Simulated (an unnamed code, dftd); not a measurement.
Species: C2H7N, charge 0, singlet. C2H7N (N-methylmethanamine, SMILES CNC).
B3LYP-D3(BJ)/def2-TZVP minimum from the unnamed code:
```xyz
10

C     -0.0183    -0.2257     1.2115
N     -0.0165     0.5806     0.0024
C     -0.0428    -0.2163    -1.2126
H      0.7946    -0.9698     1.2537
H      0.0610     0.4203     2.0868
H     -0.9638    -0.7689     1.2836
H      0.7920     1.1896    -0.0034
H      0.7690    -0.9601    -1.2770
H      0.0189     0.4364    -2.0843
H     -0.9897    -0.7590    -1.2698
```
Charge 0, spin multiplicity 1.

Property: enthalpy of formation at 298 K (by atomisation, with harmonic B3LYP-D3(BJ) thermal terms and the atoms' measured values of the G2/97 table; no spin-orbit terms), in kcal/mol. Radicals and triplets start from unrestricted determinants; spin-orbit coupling is neglected. Correlated methods leave the cores frozen. Rows without X2C or -DK are non-relativistic. CBS(X,Y): correlation extrapolated as X^-3, Hartree-Fock from the larger set. A bracket is a step between two methods taken in the basis named. The functionals are non-relativistic, so their misses hold any scalar relativity. Double hybrids freeze cores in their MP2 part. '+ core + X2C': CCSD(T) terms for core correlation (cc-pwCVTZ) and scalar relativity (cc-pVTZ-DK). Where a partner has so few electrons that a lower coupled-cluster level is exact, that level stands in.

Measured: -3.8 kcal/mol, -15.9 kJ/mol (Active Thermochemical Tables 1.112 (ions: stationary electron), as tabulated in the package chemicals); atomic spin-orbit terms, which the calculations lack, would raise the computed values.

```
level                                                                            program  enthalpy of formation at 298 K (kcal/mol)  error against that value
------------------------------------------------------------------------  --------------  -----------------------------------------  ------------------------
HF/cc-pVDZ                                                                       unnamed                                      243.8                     247.6
HF/cc-pVTZ                                                                       unnamed                                      232.7                     236.5
PBE-D3(BJ)/def2-TZVPD                                                    unnamed + dftd3                                      -19.2                     -15.4
r2SCAN-D4/def2-TZVPD                                                     unnamed + dftd4                                       -0.2                       3.6
B3LYP-D3(BJ)/def2-TZVPD                                                  unnamed + dftd3                                       -7.9                      -4.1
PBE0-D3(BJ)/def2-TZVPD                                                   unnamed + dftd3                                       -5.9                      -2.1
wB97X-V/def2-TZVPD                                                               unnamed                                       -5.1                      -1.3
B2PLYP/def2-TZVPD                                                                unnamed                                        6.9                      10.7
B2GP-PLYP/def2-TZVPD                                                             unnamed                                       10.1                      13.9
MP2/cc-pVQZ                                                                      unnamed                                        1.6                       5.4
CCSD/cc-pVQZ                                                                     unnamed                                       16.6                      20.4
CCSDT(Q)/cc-pVDZ                                                                 unnamed                                       61.7                      65.5
CCSD(T)/CBS(cc-pVTZ,cc-pVQZ) + [CCSDT(Q) - CCSD(T)]/cc-pVDZ + core + X2C         unnamed                                       -4.8                      -1.0
```
